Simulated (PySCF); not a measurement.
Isomers of C5H8 side by side.

PySCF, PBE0/def2-SVPD, density fitting, gas phase; each molecule at its own PBE0-D3(BJ)/def2-SVP geometry, one conformer. Singlet excitations by full TDDFT with frozen cores, triplets by Tamm–Dancoff TDDFT and ionisation energies by ΔSCF, from the lowest of the holes tried. 

Torsions of the conformers computed, which needn't be the lowest (atom-mapped SMILES):
- `[CH2:1]=[CH:2]/[CH:3]=[CH:4]\[CH3:5]`: C1–C2–C3–C4 180°
- `[CH2:1]=[CH:2]/[CH:3]=[CH:4]/[CH3:5]`: C1–C2–C3–C4 180°
- `[CH2:1]=[CH:2][CH2:3][CH:4]=[CH2:5]`: C1–C2–C3–C4 116°, C2–C3–C4–C5 117°
- `[CH2:1]=[CH:2][C:3](=[CH2:4])[CH3:5]`: C1–C2–C3–C4 180°

Reference: `C1C[C@H]2C[C@@H]12`, with HOMO energy -7.38 eV, LUMO energy 0.99 eV, lowest singlet excitation 7.14 eV, lowest triplet excitation 7.01 eV, mean polarisability 54.9 au, dipole moment 0.27 D and vertical ionisation energy 9.50 eV.

Changes against it:

| molecule | Δ electronic energy (kcal/mol) | Δ HOMO energy (eV) | Δ LUMO energy (eV) | Δ lowest singlet excitation (eV) | Δ lowest triplet excitation (eV) | Δ mean polarisability (au) | Δ dipole moment (D) | Δ vertical ionisation energy (eV) |
| --- | --- | --- | --- | --- | --- | --- | --- | --- |
| C=C/C=C/C | -8.4 | +0.90 | -1.67 | -1.44 | -3.94 | +15.5 | +0.42 | -1.09 |
| C=C=C(C)C | +3.4 | +0.50 | -0.48 | -1.59 | -2.60 | +11.6 | +0.34 | -0.62 |
| C=C1C[C@@H]1C | +6.4 | -0.01 | -0.91 | -0.75 | -2.75 | +6.6 | +0.25 | +0.01 |
| C=CC(=C)C | -7.7 | +0.65 | -1.83 | -1.39 | -3.87 | +11.5 | +0.01 | -0.82 |

Rows whose labels were lost:

| row | Δ electronic energy (kcal/mol) | Δ HOMO energy (eV) | Δ LUMO energy (eV) | Δ lowest singlet excitation (eV) | Δ lowest triplet excitation (eV) | Δ mean polarisability (au) | Δ dipole moment (D) | Δ vertical ionisation energy (eV) |
| --- | --- | --- | --- | --- | --- | --- | --- | --- |
| P | -0.2 | -0.01 | -1.20 | -0.73 | -2.77 | +9.6 | -0.14 | -0.19 |
| Q | -7.2 | +0.88 | -1.73 | -1.51 | -3.97 | +14.2 | +0.33 | -1.06 |
| R | -3.2 | +0.36 | -0.79 | -0.42 | -2.87 | +5.0 | +0.31 | -0.39 |

Problem. Which row belongs to which of `C=C/C=C\C`, `C=C1CCC1` and `C=CCC=C`?

Solution. P = `C=CCC=C`, Q = `C=C/C=C\C` and R = `C=C1CCC1`. P and Q are told apart most clearly by the lowest triplet excitation (-2.77 against -3.97 eV); P and R are told apart most clearly by the mean polarisability (+9.6 against +5.0 au); Q and R are told apart most clearly by the lowest triplet excitation (-3.97 against -2.87 eV); Q comes close to the labelled row of `C=C/C=C/C` in every column.

Run times: 8 timed runs behind this (TDDFT PBE0/def2-SVPD; inputs of 13 atoms) needed 20 to 79 s of wall time each (median 50 s), on one thread of Arm Neoverse N1 or Arm Neoverse V2 (where recorded). Some hosts were shared with other jobs.
